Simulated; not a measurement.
# A barrier at the coupled-cluster level

Start structure (CH₅FN₂O, closed shell), relaxed at PBE0-D4/def2-TZVP:

| atom | x (Å) | y (Å) | z (Å) |
| --- | --- | --- | --- |
| H1 | 0.3211 | -1.6018 | 0.2401 |
| N2 | 0.0450 | -1.0882 | -0.5841 |
| C3 | -0.1477 | 0.2314 | -0.4470 |
| O4 | -0.6303 | 0.7847 | -1.5749 |
| N5 | 0.1286 | 0.8425 | 0.6453 |
| H6 | 0.5793 | -0.1666 | 1.7292 |
| F7 | 0.8090 | -1.0098 | 2.1825 |
| H8 | -0.3273 | -1.5605 | -1.3851 |
| H9 | -0.7633 | 1.7268 | -1.4370 |
| H10 | -0.0144 | 1.8415 | 0.6310 |

The step: CH₄N₂O ([NH][C]([NH2])[OH]) + HF → CH₄N₂O ([NH][C]([NH2])[OH]) + HF; bonds formed: H1–F7, N5–H6; bonds broken: H1–N2, H6–F7. Program: an electronic-structure code. Basis: def2-TZVPP and def2-QZVPP. Cores are frozen in the correlated methods. Extrapolation: Hartree–Fock as exp(−7.88 √X), correlation as X^−2.97. Energies below are by CCSD(T) at an estimated basis limit (MP2 extrapolated from triple and quadruple zeta, plus CCSD(T) − MP2 in triple zeta).

What are the electronic barrier and the energy of the step, from the start structure to the end structure? (An estimate is asked for; the value comes from the calculation.)

By the calculation: Barrier 40.1 kJ/mol; step energy 4.6 kJ/mol (uphill); reverse barrier, their difference, 35.4 kJ/mol. Barrier and step energy count from the start structure, the reverse barrier from the end structure.

The saddle point: One imaginary mode of 526i cm⁻¹.
```tsv
pair	start (Å)	saddle (Å)	end (Å)
H1–F7	2.09	1.37	0.99
N5–H6	1.55	1.10	1.02
H1–N2	1.01	1.12	1.54
H6–F7	0.98	1.41	2.05
```

Zero-point energy (harmonic, PBE0-D4): ZPE is 200.0 kJ/mol at the start and 192.9 kJ/mol at the saddle, so the barrier goes from 40.1 to 32.9 kJ/mol.

T1 diagnostic: at most 0.014.

Labels in which every atom is bracketed show which atoms are joined, not bond orders.

For scale, one of the runs: CCSD(T)/def2-TZVPP, 225 basis functions (an equivalent command: `dft run in.yaml --threads 4`). Hardware: 4 CPU threads, shared host. Wall time 97 s; peak host memory 4.1 GiB.
